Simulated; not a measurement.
Molecular dynamics of CH2NSi, charge +1

Input:

```yaml
crystal:
  periodic: [false, false, false]
  atoms:
    - { symbol: "N", position_ang: [0.845823, -0.416352, 0.659447] }
    - { symbol: C, position_ang: [0.10793, -1.3168, 0.268441] }
    - { symbol: Si, position_ang: [-0.308226, 0.636968, -0.311029] }
    - { symbol: H, position_ang: [-0.973704, -0.891708, -0.55923] }
    - { symbol: H, position_ang: [0.328177, 1.987891, -0.057619] }
total_charge: 1
basis:
  gaussian: { orbitals: def2-SVP }
hamiltonian:
  xc: pbe
  dispersion: d4
md:
  timestep: 0.5
  n_steps: 200
  ensemble: nve
  temperature: 100.0
  initial_velocities: maxwell_boltzmann
  seed: 5818
```

Launched with:

```bash
$ dft run input.yaml --threads 1 --pin off --max-ram 2048MiB --backend cpu --events-out ev --progress --plain --runs-dir out
```

It starts at the highest image of a converged band. Of that band: Neighbouring images differ by up to 2.4 eV, so the band resolves the path poorly. A vibrational analysis at the climbing image gives one clearly imaginary mode, 1104i cm⁻¹: a first-order saddle point.

Output, in part (step lines, the closing report, with atoms numbered from 0):

```
md step     0: t =     0.00 fs  T =   100.0 K  F+E_penalty+E_count = -10412.80572810 eV  E_kin = 0.038778 eV  conserved = -10412.76695010 eV  (27 SCF iters)
md step     1: t =     0.50 fs  T =    98.6 K  F+E_penalty+E_count = -10412.80518688 eV  E_kin = 0.038240 eV  conserved = -10412.76694657 eV  (30 SCF iters)
md step     2: t =     1.00 fs  T =    94.6 K  F+E_penalty+E_count = -10412.80363124 eV  E_kin = 0.036699 eV  conserved = -10412.76693261 eV  (30 SCF iters)
md step     3: t =     1.50 fs  T =    88.6 K  F+E_penalty+E_count = -10412.80127995 eV  E_kin = 0.034369 eV  conserved = -10412.76691078 eV  (30 SCF iters)
md step     4: t =     2.00 fs  T =    81.5 K  F+E_penalty+E_count = -10412.79848362 eV  E_kin = 0.031601 eV  conserved = -10412.76688304 eV  (30 SCF iters)
md step     5: t =     2.50 fs  T =    74.3 K  F+E_penalty+E_count = -10412.79568351 eV  E_kin = 0.028830 eV  conserved = -10412.76685343 eV  (30 SCF iters)
md step     6: t =     3.00 fs  T =    68.4 K  F+E_penalty+E_count = -10412.79334950 eV  E_kin = 0.026523 eV  conserved = -10412.76682637 eV  (30 SCF iters)
md step     7: t =     3.50 fs  T =    64.7 K  F+E_penalty+E_count = -10412.79191157 eV  E_kin = 0.025106 eV  conserved = -10412.76680563 eV  (30 SCF iters)
[... lines left out ...]
Total energy: -10414.28700590 eV, -382.7179884096 hartree
Atom 0 at    -0.088267    -0.862358     0.155139 Å, force     0.902517    -0.002573     0.552597 eV/Å
Atom 1 at     0.887771    -1.272084     0.785523 Å, force    -0.811022    -0.320736    -0.383029 eV/Å
Atom 2 at    -0.196462     0.774914    -0.271182 Å, force     1.377710     1.248043     1.032024 eV/Å
Atom 3 at    -0.669407     1.158547    -1.616680 Å, force    -0.343848    -0.020045    -0.131413 eV/Å
Atom 4 at     0.597522     1.758993     0.736014 Å, force    -1.125357    -0.904689    -1.070179 eV/Å
Dipole moment:    -0.275565     0.819037    -0.293439 e Å
```

The steps, from the saved trajectory:

```json
{"time (fs)": "0.0", "T (K)": "100", "potential energy less start (eV)": "0.000", "conserved less start (meV/atom)": "0.00"}
{"time (fs)": "3.0", "T (K)": "68", "potential energy less start (eV)": "0.012", "conserved less start (meV/atom)": "0.02"}
{"time (fs)": "6.0", "T (K)": "97", "potential energy less start (eV)": "0.001", "conserved less start (meV/atom)": "0.02"}
{"time (fs)": "9.0", "T (K)": "215", "potential energy less start (eV)": "-0.044", "conserved less start (meV/atom)": "0.03"}
{"time (fs)": "12.0", "T (K)": "521", "potential energy less start (eV)": "-0.163", "conserved less start (meV/atom)": "0.09"}
{"time (fs)": "15.0", "T (K)": "1366", "potential energy less start (eV)": "-0.491", "conserved less start (meV/atom)": "0.06"}
{"time (fs)": "18.0", "T (K)": "2628", "potential energy less start (eV)": "-0.981", "conserved less start (meV/atom)": "-0.11"}
{"time (fs)": "21.0", "T (K)": "3354", "potential energy less start (eV)": "-1.263", "conserved less start (meV/atom)": "-0.28"}
{"time (fs)": "24.0", "T (K)": "2726", "potential energy less start (eV)": "-1.019", "conserved less start (meV/atom)": "-0.15"}
{"time (fs)": "27.0", "T (K)": "1607", "potential energy less start (eV)": "-0.584", "conserved less start (meV/atom)": "0.04"}
{"time (fs)": "30.0", "T (K)": "1249", "potential energy less start (eV)": "-0.445", "conserved less start (meV/atom)": "0.03"}
{"time (fs)": "33.0", "T (K)": "1658", "potential energy less start (eV)": "-0.604", "conserved less start (meV/atom)": "-0.01"}
{"time (fs)": "36.0", "T (K)": "2671", "potential energy less start (eV)": "-0.998", "conserved less start (meV/atom)": "-0.16"}
{"time (fs)": "39.0", "T (K)": "3235", "potential energy less start (eV)": "-1.217", "conserved less start (meV/atom)": "-0.25"}
{"time (fs)": "42.0", "T (K)": "2810", "potential energy less start (eV)": "-1.051", "conserved less start (meV/atom)": "0.01"}
{"time (fs)": "45.0", "T (K)": "2875", "potential energy less start (eV)": "-1.076", "conserved less start (meV/atom)": "-0.03"}
{"time (fs)": "48.0", "T (K)": "3277", "potential energy less start (eV)": "-1.233", "conserved less start (meV/atom)": "-0.23"}
{"time (fs)": "51.0", "T (K)": "3071", "potential energy less start (eV)": "-1.152", "conserved less start (meV/atom)": "0.04"}
{"time (fs)": "54.0", "T (K)": "3424", "potential energy less start (eV)": "-1.290", "conserved less start (meV/atom)": "-0.22"}
{"time (fs)": "57.0", "T (K)": "3466", "potential energy less start (eV)": "-1.306", "conserved less start (meV/atom)": "-0.10"}
{"time (fs)": "60.0", "T (K)": "3365", "potential energy less start (eV)": "-1.266", "conserved less start (meV/atom)": "-0.04"}
{"time (fs)": "63.0", "T (K)": "3461", "potential energy less start (eV)": "-1.305", "conserved less start (meV/atom)": "-0.23"}
{"time (fs)": "66.0", "T (K)": "2767", "potential energy less start (eV)": "-1.034", "conserved less start (meV/atom)": "-0.06"}
{"time (fs)": "69.0", "T (K)": "2269", "potential energy less start (eV)": "-0.841", "conserved less start (meV/atom)": "0.07"}
{"time (fs)": "72.0", "T (K)": "2777", "potential energy less start (eV)": "-1.038", "conserved less start (meV/atom)": "-0.06"}
{"time (fs)": "75.0", "T (K)": "3607", "potential energy less start (eV)": "-1.361", "conserved less start (meV/atom)": "-0.12"}
{"time (fs)": "78.0", "T (K)": "4372", "potential energy less start (eV)": "-1.658", "conserved less start (meV/atom)": "-0.28"}
{"time (fs)": "81.0", "T (K)": "4205", "potential energy less start (eV)": "-1.593", "conserved less start (meV/atom)": "-0.21"}
{"time (fs)": "84.0", "T (K)": "3343", "potential energy less start (eV)": "-1.259", "conserved less start (meV/atom)": "-0.24"}
{"time (fs)": "87.0", "T (K)": "1803", "potential energy less start (eV)": "-0.661", "conserved less start (meV/atom)": "-0.02"}
{"time (fs)": "90.0", "T (K)": "763", "potential energy less start (eV)": "-0.256", "conserved less start (meV/atom)": "0.19"}
{"time (fs)": "93.0", "T (K)": "1476", "potential energy less start (eV)": "-0.534", "conserved less start (meV/atom)": "-0.01"}
{"time (fs)": "96.0", "T (K)": "2789", "potential energy less start (eV)": "-1.043", "conserved less start (meV/atom)": "-0.15"}
{"time (fs)": "99.0", "T (K)": "3791", "potential energy less start (eV)": "-1.433", "conserved less start (meV/atom)": "-0.31"}
```

The run went to its last step. The conserved energy stayed within 0.35 meV per atom of its start (net change -0.35 meV per atom), so the integration is sound. The system heated up, since it started high on the potential surface and ran downhill. A run of 0.1 ps of so small a system gives no equilibrium averages. The orbitals stay closed-shell, which can raise the energy where a bond breaks towards radicals; this wasn't checked here. Limits of this set-up: the dipole of an ion depends on the origin.

The step under study would form C2–H4 and break Si3–H4. These pairs go: C2–H4 1.43 → 3.76 Å, Si3–H4 1.69 → 1.48 Å. In the last frame they stand as before the step (other bonds may differ from the relaxed reactants and products). Also parted: C2–Si3 2.08 → 2.55 Å. It ends as one piece, CH2NSi (total charge +1). Pairs count as bonded within 1.25 times the sum of covalent radii (0.12 Å more for H–H).

Last frame:

```xyz
5
Properties=species:S:1:pos:R:3
N -0.088 -0.862 0.155
C 0.888 -1.272 0.785
Si -0.197 0.775 -0.271
H -0.669 1.159 -1.617
H 0.598 1.759 0.736
```

The run took 92 s on 1 thread of Intel(R) Xeon(R) 6975P-C (Granite Rapids), on a shared host, peak memory 0.1 GiB.
